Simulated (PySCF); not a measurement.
Order these species by their calculated properties.

All species are isolated and taken at one optimised geometry, non-relativistic unless stated; the electronic structure was computed with PySCF and density fitting.

The conformers computed, where there is a choice (atom-mapped SMILES and torsion angles):
- `[CH:1]#[C:2][C@@H:3]([F:4])[C@@H:5]1[CH:6]=[CH:7][O:8][CH2:9]1`: C2–C3–C5–C6 61°
- `[CH3:1][C@@H:2]([CH2:3][Cl:4])[CH2:5][C:6]#[N:7]`: C1–C2–C3–Cl4 61°, C1–C2–C5–C6 173°
- `[CH3:1][O:2][c:3]1[cH:4][cH:5][cH:6][c:7]([F:8])[cH:9]1`: C1–O2–C3–C4 180°
- `[CH3:1][O:2][SiH2:3][C:4]([SiH3:5])=[C:6]([F:7])[F:8]`: C1–O2–Si3–C4 180°, O2–Si3–C4–Si5 0°
- `[OH:1][CH2:2][c:3]1[cH:4][cH:5][c:6]([F:7])[cH:8][cH:9]1`: O1–C2–C3–C4 92°, H–O1–C2–C3 56°
- `[CH2:1]=[CH:2][CH:3]([CH:4]=[CH2:5])[CH:6]=[CH2:7]`: C1–C2–C3–C4 117°, C2–C3–C4–C5 131°, C2–C3–C6–C7 123°
- `[CH2:1]=[CH:2][C@@H:3]([CH3:4])[C:5]1=[CH:6][CH2:7]1`: C1–C2–C3–C4 122°, C2–C3–C5–C6 -117°

The conformers of `CO[C@]12C=C[C@]3(F)[C@H]1[C@@H]32` and `S[C@H]1[C@@H]2CC[C@H]1C2` aren't listed.

(1) Rank by HOMO energy, highest first (PBE0/def2-SVPD at GFN2-xTB geometries).
A. `O=c1ccocc1`
B. `COc1cccc(F)c1`
C. `N=C=C`
D. `C[C@@H](CCl)CC#N`
E. `O1C[C@H]([C@@H](C#C)F)C=C1`
F. `Fc1ccsc1`

(2) Give the two extremes of that set in hartree.

(3) Rank by smallest rotational constant, highest first (GFN2-xTB).
A. `CO[SiH2]C([SiH3])=C(F)F`
B. `C#C[C@@H](F)[C@@H]1C=COC1`
C. `Fc1ccsc1`
D. `C=CC(C=C)C=C`
E. `OCC1=CC=C(F)C=C1`

(4) Rank by static isotropic polarisability, lowest first (PBE0/def2-SVPD at GFN2-xTB geometries).
A. `C=C[C@@H](C)C1=CC1`
B. `F[C@]12[C@H]3[C@@H]2[C@@]3(OC)C=C1`
C. `COC1=CC=CC(F)=C1`
D. `[C@H](F)([C@H]1COC=C1)C#C`
E. `FC1=CSC=C1`
F. `C=C=N`

(5) Rank by HOMO–LUMO gap, highest first (PBE0/def2-SVPD at GFN2-xTB geometries).
A. `C[C@@H](CCl)CC#N`
B. `S[C@H]1[C@@H]2CC[C@H]1C2`
C. `c1coccc1=O`
D. `C#C[C@@H](F)[C@@H]1C=COC1`
E. `C=C=N`

(6) Rank by lowest singlet excitation, lowest first (TDDFT PBE0/def2-SVPD at GFN2-xTB geometries).
A. `C=C[C@@H](C)C1=CC1`
B. `Fc1ccsc1`
C. `Fc1cc(ccc1)OC`
D. `C#C[C@@H](F)[C@@H]1C=COC1`
E. `C=C=N`
F. `o1ccc(=O)cc1`
G. `C([C@H](C)CC#N)Cl`

(7) Rank by dipole moment, lowest first (PBE0/def2-SVPD at GFN2-xTB geometries).
A. `C#C[C@@H](F)[C@@H]1C=COC1`
B. `C[C@@H](CCl)CC#N`
C. `C=C[C@@H](C)C1=CC1`
D. `c1c(F)ccs1`

(8) By how much do the two ends of that ranking differ?

Answers

(1) E (-6.49 eV), B (-6.68 eV), C (-6.84 eV), F (-7.09 eV), A (-7.24 eV), D (-8.75 eV).

(2) `C[C@@H](CCl)CC#N`: -0.322 Eh; `C#C[C@@H](F)[C@@H]1C=COC1`: -0.238 Eh.

(3) C (1.852 GHz), D (1.414 GHz), B (1.182 GHz), E (0.826 GHz), A (0.631 GHz).

(4) F (33.7 au), E (61.4 au), B (76.1 au), D (79.2 au), A (82.0 au), C (85.3 au).

(5) A (9.03 eV), B (7.06 eV), E (6.71 eV), D (6.43 eV), C (5.93 eV).

(6) F (4.03 eV), E (4.69 eV), C (5.24 eV), D (5.43 eV), B (5.69 eV), A (5.82 eV), G (7.42 eV).

(7) C (0.79 D), D (1.25 D), A (1.58 D), B (3.98 D).

(8) By 3.19 D, between `C[C@@H](CCl)CC#N` and `C=C[C@@H](C)C1=CC1`.

Run times: 12 timed runs behind this (inputs of 6 to 17 atoms) took 2.2 s to 2.1 min of wall time each (median 49 s), on one thread of Arm Neoverse N1 or Arm Neoverse V1 (where recorded). Some hosts were shared, so the times are rough.
